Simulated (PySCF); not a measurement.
# One shape, several levels: CF4 (tetrafluoromethane)

We compute a comparison of 6 runs (CAM-B3LYP/aug-cc-pVDZ, M06-2X/aug-cc-pVDZ, M06-L/aug-cc-pVDZ, SVWN5/aug-cc-pVDZ, TPSS/aug-cc-pVDZ, r2SCAN/aug-cc-pVDZ) of CF4 (tetrafluoromethane). 

The results are computed with PySCF 2.14.0.

## 1. The structure to begin with

CF4: 5 atoms, total charge 0, spin state singlet. SMILES: `FC(F)(F)F`. The coordinates come from a PBE0-D4/def2-TZVP relaxation.

Bond lengths: F1–C2 1.318 Å, C2–F3 1.318 Å, C2–F4 1.318 Å, C2–F5 1.318 Å. Angles: F1–C2–F3 109.5°, F1–C2–F4 109.5°, F1–C2–F5 109.5°, F3–C2–F4 109.5°, F3–C2–F5 109.5°, F4–C2–F5 109.5°.

## 2. A single-point energy at CAM-B3LYP/aug-cc-pVDZ (run 1)

File run.py:

```python
from pyscf import gto, dft

system = gto.M(
    atom=[
    ('F', (-0.850100, 0.025300, 0.989500)),
    ('C', (0.010000, -0.014700, -0.008300)),
    ('F', (1.157500, -0.501300, 0.420100)),
    ('F', (-0.464000, -0.786000, -0.966200)),
    ('F', (0.196600, 1.203000, -0.476700)),
],
    basis='aug-cc-pvdz',
    verbose=3,
    max_memory=1860,
)

mf = dft.RKS(system, xc='cam-b3lyp')
mf.grids.level = 5
mf.conv_tol = 1e-10
mf.kernel()
if not mf.converged:
    mf = mf.newton().run(mf.mo_coeff, mf.mo_occ)

e_tot = mf.e_tot
print('E(%s) = %.9f' % ('CAM-B3LYP', e_tot))
```

Started as:

```console
$ OMP_NUM_THREADS=1 python run.py
```

What it wrote:

```text
converged SCF energy = -437.445251410469
E(CAM-B3LYP) = -437.445251410
```

Run time: 33 s. Hardware: 1 thread of Intel Xeon at 2.70GHz, shared host; peak memory 0.62 GiB.

## 3. The energy at M06-2X/aug-cc-pVDZ (run 2)

File job.py:

```python
# FC(F)(F)F
from pyscf import gto, dft

molecule = gto.Mole()
molecule.atom = '''
F     -1.606456     0.047810     1.869884
C      0.018897    -0.027779    -0.015685
F      2.187358    -0.947320     0.793874
F     -0.876833    -1.485325    -1.825853
F      0.371520     2.273341    -0.900832
'''
molecule.spin = 0
molecule.unit = 'bohr'
molecule.basis = 'aug-cc-pvdz'
molecule.verbose = 3
molecule.max_memory = 1860
molecule.build()

mf = dft.RKS(molecule, xc='m06-2x')
mf.conv_tol = 1e-10
mf.grids.level = 5
mf.kernel()
if not mf.converged:
    mf = mf.newton().run(mf.mo_coeff, mf.mo_occ)

e_final = mf.e_tot
print('E = %.10f Eh' % e_final)
```

Started as:

```console
$ OMP_NUM_THREADS=1 python job.py
```

What it wrote:

```text
converged SCF energy = -437.4137983256
E = -437.4137983256 Eh
```

Run time: 37 s. Hardware: 1 thread of Intel Xeon at 2.70GHz, shared host; peak memory 0.65 GiB.

## 4. A single-point energy at M06-L/aug-cc-pVDZ (run 3)

File input.py:

```python
from pyscf import gto, dft

mol = gto.M(
    atom='''
F     -0.850100     0.025300     0.989500
C      0.010000    -0.014700    -0.008300
F      1.157500    -0.501300     0.420100
F     -0.464000    -0.786000    -0.966200
F      0.196600     1.203000    -0.476700
''',
    verbose=4,
    max_memory=1860,
    basis='aug-cc-pvdz',
    charge=0,
)

myscf = dft.RKS(mol)
myscf.xc = 'm06-l'
myscf.conv_tol = 1e-10
myscf.grids.level = 5
myscf.kernel()
if not myscf.converged:
    myscf = myscf.newton().run(myscf.mo_coeff, myscf.mo_occ)

etot = myscf.e_tot
print('E = %.10f Eh' % etot)
```

Started as:

```console
$ OMP_NUM_THREADS=1 python input.py
```

What it wrote:

```text
PySCF version 2.14.0

[... 71 lines left out ...]
converged SCF energy = -437.490561898229
E = -437.4905618982 Eh
```

Wall time 35 s (1 thread of Intel Xeon at 2.70GHz, shared host); peak memory 0.65 GiB.

Runs 4 to 5 aren't shown in full; the table further down has their settings and results.

## 5. The energy at r2SCAN/aug-cc-pVDZ (run 6)

File calc.py:

```python
from pyscf import gto, dft

mol = gto.M(
    atom='''
F     -1.606456     0.047810     1.869884
C      0.018897    -0.027779    -0.015685
F      2.187358    -0.947320     0.793874
F     -0.876833    -1.485325    -1.825853
F      0.371520     2.273341    -0.900832
''',
    unit='bohr',
    spin=0,
    verbose=3,
    max_memory=1860,
    basis='aug-cc-pvdz',
    charge=0,
)

mf = dft.RKS(mol)
mf.xc = 'r2scan'
mf.grids.level = 5
mf.conv_tol = 1e-10
mf.kernel()
if not mf.converged:
    mf = mf.newton().run(mf.mo_coeff, mf.mo_occ)

etot = mf.e_tot
print('E = %.10f Eh' % etot)
```

Started as:

```console
$ OMP_NUM_THREADS=1 python calc.py
```

What it wrote:

```text
converged SCF energy = -437.368217637927
E = -437.3682176379 Eh
```

It took 32 s on 1 thread of Intel Xeon at 2.70GHz, shared host; peak memory 0.65 GiB.

## 6. Overview of the runs

| run | level | energy (Eh) | dipole moment (D) | HOMO energy (eV) | LUMO energy (eV) | wall time |
| --- | --- | --- | --- | --- | --- | --- |
| 1 | CAM-B3LYP/aug-cc-pVDZ | -437.445251 | 0.00 | -14.26 | 0.99 | 33 s |
| 2 | M06-2X/aug-cc-pVDZ | -437.413798 | 0.00 | -14.84 | 0.49 | 37 s |
| 3 | M06-L/aug-cc-pVDZ | -437.490562 | 0.00 | -10.91 | 0.15 | 35 s |
| 4 | SVWN5/aug-cc-pVDZ | -434.699983 | 0.00 | -10.62 | -0.04 | 9.9 s |
| 5 | TPSS/aug-cc-pVDZ | -437.579854 | 0.00 | -10.51 | 0.06 | 32 s |
| 6 | r2SCAN/aug-cc-pVDZ | -437.368218 | 0.00 | -10.96 | 0.71 | 32 s |

## 7. Results

```
            quantity          value
 run 6: total energy  -437.36822 Eh
run 6: dipole moment         0.00 D
  run 6: HOMO energy      -10.96 eV
  run 6: LUMO energy        0.71 eV
run 6: HOMO–LUMO gap       11.67 eV
```

The HOMO–LUMO gap runs from 10.57 eV (TPSS/aug-cc-pVDZ) to 15.32 eV (M06-2X/aug-cc-pVDZ). Totals of different functionals can't be ranked against each other. All runs together took 3 min, the longest 37 s.
